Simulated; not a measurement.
Program: an electronic-structure code.

The input (input.yaml):

```yaml
crystal:
  periodic: [false, false, false]
  atoms:
    - { symbol: Si, position_ang: [-0.8599, -0.011, -0.1632] }
    - { symbol: C, position_ang: [0.8572, -0.6888, 0.2908] }
    - { symbol: H, position_ang: [-1.2497, 0.8681, -1.3895] }
    - { symbol: F, position_ang: [-0.905, 1.964, -0.9826] }
    - { symbol: H, position_ang: [-1.4786, 0.3862, 1.1045] }
    - { symbol: H, position_ang: [1.5513, -0.5923, -0.5407] }
    - { symbol: H, position_ang: [0.79, -1.7479, 0.5327] }
    - { symbol: H, position_ang: [1.2948, -0.1781, 1.148] }
magnetization:
  spin_polarized: true
basis:
  gaussian: { orbitals: def2-SVP }
hamiltonian:
  xc: hf
md:
  timestep: 0.5
  n_steps: 25
  ensemble: nve
  temperature: 300.0
  initial_velocities: maxwell_boltzmann
  seed: 162729
  masses: [{ species: Si, mass: 0.0 }]
```

Run as:

```bash
$ dft run input.yaml --threads 1 --pin off --max-ram 2048MiB --backend cpu --events-out ev --progress --plain --runs-dir out
```

What does the program answer?

The program refused the input.

```
Error: invalid value for `md.masses[].mass`: must be finite and > 0; got 0 u
```

Time and hardware: the run behind this (8 atoms in its input) lasted 0.03 s of wall time on one thread of Intel Xeon 6975P-C (Granite Rapids). The host was shared with other jobs. The program was a development build.
